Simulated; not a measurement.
in.yaml

```yaml
crystal:
  periodic: [false, false, false]
  atoms:
    - {symbol: As, position_ang: [0.000000, 0.000000, 0.000000]}
    - {symbol: H, position_ang: [0.000000, 0.000000, 2.051800]}
basis:
  gaussian: {orbitals: def2-mTZVP}
magnetization: {spin_polarized: false, initial_magnetization: 2}
correlation: {method: sc_nevpt2, electrons: valence, active_space: {window: {electrons: 6, orbitals: 5}}}
```

```sh
$ dft run in.yaml --threads 1 --pin off --events-out ev --progress --plain --max-ram 2393MiB
```

Output:

```
410 factors; integrals over basis functions are off by at most 5.6e-4 eV
mean field evaluation 1: about -60809.1401 eV, gradient 4.9e0 eV
mean field evaluation 2: about -60809.1401 eV, gradient 4.9e0 eV
mean field evaluation 4: about -60809.3825 eV, gradient 9.1e-1 eV
mean field evaluation 8: about -60809.3853 eV, gradient 2.8e-6 eV
mean field -60809.38534675 eV, -2234.7036934112 hartree, gradient 3.8e-6 eV, S^2 2.000000; 0 other end points of the search recorded, 0 dependent functions left out
reference -60809.38534675 eV, -2234.7036934112 hartree; 18, 16 occupied and 21, 23 virtual orbitals, 410 factors
state -60810.41388871 eV, -2234.7414916313 hartree
state -60810.41388871 eV, -2234.7414916313 hartree; corrected -60815.01188458 eV, -2234.9104648629 hartree
Total energy: -60815.01188458 eV, -2234.9104648629 hartree
```

Natural occupations: 1.9974 1.8681 1.0000 1.0000 0.1345.

Ran on 1 thread of AMD EPYC 9R45, shared host: 0.24 s wall, 0.1 GiB peak host memory.
